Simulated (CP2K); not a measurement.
# BSiPH6 (SMILES BP[SiH3]) at PM3

Aim: the vertical singlet–triplet gap of BSiPH6 at PM3, from 2 runs. 

The calculation is run with CP2K 2026.2.

1 further run of the same task is left out (it didn't finish).

### Step 1. The structure to begin with

BSiPH6 has 9 atoms, charge 0, and is taken as a singlet. As SMILES, `BP[SiH3]`. The coordinates come from a GFN2-xTB relaxation.

Bond lengths: B1–P2 1.827 Å, P2–Si3 2.224 Å, B1–H4 1.171 Å, B1–H5 1.169 Å, P2–H6 1.378 Å, Si3–H7 1.461 Å, Si3–H8 1.461 Å, Si3–H9 1.469 Å. Some angles: B1–P2–Si3 107.9°, B1–P2–H6 104.1°, Si3–P2–H6 101.3°, P2–B1–H4 118.0°, P2–B1–H5 120.8°, P2–Si3–H7 105.6°, P2–Si3–H8 106.7°, P2–Si3–H9 113.9°, H4–B1–H5 120.7°, H7–Si3–H8 111.6°.

### Step 2. A single-point energy at PM3

Input file molecule.pdb:

```
HETATM    1 B    MOL A   1      -1.151   0.860  -1.109  1.00  0.00           B
HETATM    2 P    MOL A   1       0.608   0.539  -0.734  1.00  0.00           P
HETATM    3 Si   MOL A   1       0.696  -0.991   0.877  1.00  0.00          SI
HETATM    4 H    MOL A   1      -1.828  -0.052  -1.395  1.00  0.00           H
HETATM    5 H    MOL A   1      -1.556   1.953  -1.192  1.00  0.00           H
HETATM    6 H    MOL A   1       1.019   1.667  -0.058  1.00  0.00           H
HETATM    7 H    MOL A   1       2.106  -1.089   1.248  1.00  0.00           H
HETATM    8 H    MOL A   1       0.203  -2.239   0.299  1.00  0.00           H
HETATM    9 H    MOL A   1      -0.097  -0.649   2.065  1.00  0.00           H
END
```

Input file job.inp:

```
&GLOBAL
    PROJECT job
    RUN_TYPE ENERGY
    PRINT_LEVEL MEDIUM
&END GLOBAL
&FORCE_EVAL
    METHOD QS
    &DFT
        ! Quickstep
        &QS
            METHOD PM3
            EPS_DEFAULT 1.0E-10
            &SE
                &COULOMB
                    CUTOFF [angstrom] 50
                    RC_RANGE [angstrom] 0
                &END COULOMB
                &EXCHANGE
                    CUTOFF [angstrom] 50
                    RC_RANGE [angstrom] 0
                &END EXCHANGE
            &END SE
        &END QS
        ! cluster boundary conditions
        &POISSON
            PERIODIC NONE
            POISSON_SOLVER ANALYTIC
        &END POISSON
        &SCF
            SCF_GUESS ATOMIC
            EPS_SCF 1.0E-06
            MAX_SCF 80
            &DIAGONALIZATION
                ALGORITHM STANDARD
            &END DIAGONALIZATION
            &MIXING
                METHOD DIRECT_P_MIXING
                ALPHA 0.4
            &END MIXING
        &END SCF
        ! extra output
        &PRINT
            &MOMENTS
                PERIODIC F
                REFERENCE COM
                MAX_MOMENT 1
            &END MOMENTS
            &MO ON
                ENERGIES T
                OCCUPATION_NUMBERS T
                NDIGITS 6
                &EACH
                    QS_SCF 0
                &END EACH
                ADD_LAST NUMERIC
            &END MO
            &HIRSHFELD OFF
            &END HIRSHFELD
        &END PRINT
    &END DFT
    ! atoms, cell and kinds
    &SUBSYS
        &CELL
            ABC 19.9 20.2 19.5
            PERIODIC NONE
        &END CELL
        &TOPOLOGY
            COORD_FILE_NAME molecule.pdb
            COORD_FILE_FORMAT PDB
            CONN_FILE_FORMAT OFF
            &CENTER_COORDINATES
            &END CENTER_COORDINATES
        &END TOPOLOGY
    &END SUBSYS
&END FORCE_EVAL
```

Launch:

```bash
OMP_NUM_THREADS=1 cp2k.psmp -i job.inp -o job.out
```

The program printed:

```text
CP2K| version string:                                       CP2K version 2026.2
[...]
 GLOBAL| Method name                                                        CP2K
[...]
 GLOBAL| Run type                                                         ENERGY
[...]
                             - Atoms:                                          9
[...]
                             - Spherical basis functions:                     18
[...]
 Number of electrons:                                                         18
[...]
     1 P_Mix/Diag. 0.40E+00    0.0     0.80693223        -8.9563297123 -8.96E+00
[...]
    19 DIIS/Diag.  0.59E-06    0.0     0.00000099       -12.6016263785 -1.36E-11
  *** SCF run converged in    19 steps ***
  Core-core repulsion energy [eV]:                            657.66586867145566
  Core Hamiltonian energy [eV]:                              -466.83269944870744
  Two-electron integral energy [eV]:                        -1067.48172365259347
  Electronic energy [eV]:                                   -1000.57356127500418
  Total energy [eV]:                                         -342.90769260354847
  Atomic reference energy [eV]:                               343.71505374333435
  Heat of formation [kcal/mol]:                                18.61819165676423
[...]
 SE_DIPOLE| Moment [Debye]          1.02034360      -0.03260620      -1.65669209
 SE_DIPOLE| Derivative [a.u.]       0.00000000       0.00000000       0.00000000
 ENERGY| Total FORCE_EVAL ( QS ) energy [hartree]            -12.601626378547024
[...]
```

Run time: 0.86 s. Hardware: 1 thread of Intel Xeon 6975P-C (Granite Rapids), shared host; peak memory 0.19 GiB.

### Step 3. The triplet

molecule.pdb is that of step 2.

job.inp: that of step 2 with these lines changed.

```diff
@@ -8,2 +8,4 @@
     &DFT
+        MULTIPLICITY 3
+        UNRESTRICTED_KOHN_SHAM T
         ! Quickstep
@@ -28,2 +30,3 @@
         &END POISSON
+        ! SCF settings
         &SCF
@@ -31,3 +34,4 @@
             EPS_SCF 1.0E-06
-            MAX_SCF 80
+            MAX_SCF 150
+            ADDED_MOS 8
             &DIAGONALIZATION
@@ -40,3 +44,2 @@
         &END SCF
-        ! extra output
         &PRINT
@@ -60,3 +63,3 @@
     &END DFT
-    ! atoms, cell and kinds
+    ! structure
     &SUBSYS
```

Launch:

```bash
OMP_NUM_THREADS=1 cp2k.psmp -i job.inp -o job.out
```

The program printed:

```text
CP2K| version string:                                       CP2K version 2026.2
[...]
 GLOBAL| Method name                                                        CP2K
[...]
 GLOBAL| Run type                                                         ENERGY
[...]
                             - Atoms:                                          9
[...]
                             - Spherical basis functions:                     18
[...]
 Number of electrons:                                                         10
[...]
     1 P_Mix/Diag. 0.40E+00    0.0     0.41500875        -8.9563297123 -8.96E+00
[...]
    26 DIIS/Diag.  0.12E-06    0.0     0.00000088       -12.5296504749 -3.48E-13
  *** SCF run converged in    26 steps ***
  Core-core repulsion energy [eV]:                            657.66586867145566
  Core Hamiltonian energy [eV]:                              -462.13125481128179
  Two-electron integral energy [eV]:                        -1072.96748503976778
  Electronic energy [eV]:                                    -998.61499733116568
  Total energy [eV]:                                         -340.94912865970997
  Atomic reference energy [eV]:                               343.71505374333435
  Heat of formation [kcal/mol]:                                63.78375274394382
[...]
 SE_DIPOLE| Moment [Debye]          0.77319897      -2.19226531       1.72354883
 SE_DIPOLE| Derivative [a.u.]       0.00000000       0.00000000       0.00000000
 ENERGY| Total FORCE_EVAL ( QS ) energy [hartree]            -12.529650474853078
[...]
```

It took 0.94 s on 1 thread of Intel Xeon 6975P-C (Granite Rapids), shared host; peak memory 0.18 GiB.

### Step 4. What came out

Level: PM3.

```
                                        quantity          value
                           singlet: total energy   -12.60163 Eh
                          singlet: dipole moment         1.95 D
                            singlet: HOMO energy       -8.59 eV
                      singlet: heat of formation  18.6 kcal/mol
                           triplet: total energy   -12.52965 Eh
                          triplet: dipole moment         2.89 D
     triplet: HOMO energy (highest over α and β)       -6.59 eV
      triplet: LUMO energy (lowest over α and β)       -3.16 eV
                      triplet: heat of formation  63.8 kcal/mol
vertical energy of the triplet above the singlet       1.959 eV
```

At this shape the triplet lies 1.96 eV (45 kcal/mol) above the singlet.
